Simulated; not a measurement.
C (R-3m, No. 166, 8 atoms in the cell; start mp-569416; another form than the element's usual one)

Method: PBEsol (plane waves, PAW).

Run with plane-wave cutoff 500 eV, 18×18×18 k mesh, Fermi–Dirac smearing 0.05 eV, scalar-relativistic PAW data made under PBE.

Cell (relaxed at this level):

```xyz
8
Lattice="1.2295 0.7098 14.9022 -1.2295 0.7098 14.9022 0.0000 -1.4196 14.9022" Properties=species:S:1:pos:R:3 pbc="T T T"
C      0.0000     0.0000     1.8204
C      0.0000     0.0000    42.8862
C      0.0000     0.0000    39.2585
C      0.0000     0.0000     5.4481
C      0.0000     0.0000    35.2528
C      0.0000     0.0000     9.4538
C      0.0000     0.0000    16.7226
C      0.0000     0.0000    27.9841
```

```json
{
  "band_gap": "zero (no gap)"
}
```

Note: the relaxation could not lower the start's symmetry, so the cell can be a saddle point above a distorted one.

The computed numbers hold no vibrational or temperature effects.

A start named mp-… is a Materials Project structure, which need not be a measured phase.
